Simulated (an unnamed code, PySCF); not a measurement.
Gas-phase reaction (SMILES): Cc1cccs1 + 5 C (CH4) + S (H2S) → 2 C=C (C2H4) + 2 CC (C2H6) [ethane] + 2 CS (CH4S) [methanethiol]; bond separation energy.

Structures are relaxed separately at B3LYP-D3(BJ)/def2-TZVP in the unnamed code. Cores are frozen in the correlated levels unless marked. Spin-orbit coupling is left out. Non-relativistic. CBS marks a two-point X^-3 extrapolation of the correlation energy; Hartree-Fock from the larger set. The bracket is a focal-point correction in the basis named. Unstable Hartree-Fock reference: Cc1cccs1. Thermal terms are rigid-rotor harmonic-oscillator values from B3LYP-D3(BJ) frequencies (unnamed code or PySCF) at 298.15 K and 1 atm. 1 Eh = 627.5095 kcal/mol.

```csv
species,"E, RI-MP2/CBS(cc-pV(T+d)Z,cc-pV(Q+d)Z)+[CCSD(T)-MP2]/cc-pV(T+d)Z (unnamed code) (Eh)","E, PBE-D3(BJ)/def2-TZVPD (unnamed code + dftd3) (Eh)",H - E (Eh)
Cc1cccs1,-591.63751,-591.99597,0.10096
C (CH4),-40.46125,-40.46420,0.04840
C=C (C2H4),-78.47961,-78.50286,0.05494
CC (C2H6),-79.71807,-79.73427,0.07887
CS (CH4S),-438.22452,-438.49820,0.05042
S (H2S),-398.96967,-399.22909,0.01881
```

Work out ΔE and ΔH at 298.15 K at the first level, then ΔH at the second.


1. ΔE = [2×(-78.47961) + 2×(-79.71807) + 2×(-438.22452)] - [(-591.63751) + 5×(-40.46125) + (-398.96967)] = 0.06903 Eh = 43.3 kcal/mol at RI-MP2/CBS(cc-pV(T+d)Z,cc-pV(Q+d)Z)+[CCSD(T)-MP2]/cc-pV(T+d)Z.
2. The terms H - E add up to 0.00669 Eh, so ΔH = (0.06903 + (0.00669))×627.5095 = 47.5 kcal/mol.
3. At PBE-D3(BJ)/def2-TZVPD the same steps give ΔE = 47.3 and ΔH = 51.5 kcal/mol, a shift of +4.0 from the first level.
4. Tabulated enthalpies of formation (Cc1cccs1 20.0 kcal/mol, CRC Handbook; C (CH4) -17.8 kcal/mol, ATcT 1.112; C=C (C2H4) 12.6 kcal/mol, ATcT 1.112; CC (C2H6) -20.0 kcal/mol, ATcT 1.112; CS (CH4S) -5.5 kcal/mol, G2/97 table; S (H2S) -4.9 kcal/mol, G2/97 table) give ΔH = 48.1, so the errors are -0.6 and +3.4 kcal/mol; the tables hold anharmonic motion, scalar relativity, which both levels lack, and core correlation, which the frozen-core level lacks. G2/97 and CRC values are older and not checked against later work.
